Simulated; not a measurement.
Results at the PBE0-D4/def2-TZVP geometry: size of the dipole moment (B3LYP/def2-TZVPP) 1.93 D; HOMO–LUMO gap (PBE0/def2-TZVPP) 5.43 eV; HOMO–LUMO gap (ωB97M-V/def2-TZVPP) 10.10 eV.

Each molecule was computed in one conformer, which needn't be the lowest.

Task: Which molecule gave them?
A. `C=C(C=N)OC`
B. `CCOCC#N`
C. `CC(=N)C(C)=O`
D. `C=C(C)C(N)=O`

Result: C. The others give `C=C(C)C(N)=O`: 3.42, 6.55, 11.11; `CCOCC#N`: 3.32, 8.52, 12.95; `C=C(C=N)OC`: 2.79, 6.25, 10.57.

B3LYP here is the variant with VWN-RPA as its local correlation; programs differ in this.

Wall times of runs on species here: PBE0-D4/def2-TZVP vibrational analysis (3 runs), 3.6 to 3.8 min each. They ran on 4 threads of Arm Neoverse V1. Shared hosts; development build.
